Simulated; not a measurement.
# How the smallest direct gap on the k points sampled of SrZrN₂ (R-3m, No. 166; cell taken from a computed entry) moves with the method

No measured value is used here.

| level (code) | value (eV) |
|---|---|
| LDA | 0.63 |
| PBE | 0.73 |
| PBE+SOC | 0.71 |
| PBEsol | 0.66 |
| r²SCAN | 1.08 |
| r²SCAN+SOC | 1.06 |
| HSE06 | 1.69 |
| PBE0 | 2.35 |

At these levels the smallest gap is indirect and lower: LDA 0.16, PBE 0.26, PBE+SOC 0.24, PBEsol 0.18, r²SCAN 0.60, r²SCAN+SOC 0.58, HSE06 1.14, PBE0 1.80 eV. Computed values are for a static lattice. Spin–orbit coupling is included only where a level's name says +SOC; with heavier elements it mostly lowers gaps and can invert bands.  Values are at the PBEsol cell. Cutoffs and k meshes differ between the levels. The program's density-functional and Hartree–Fock values are scalar-relativistic unless marked +SOC, with PAW data made under PBE.

The program is an electronic-structure code.
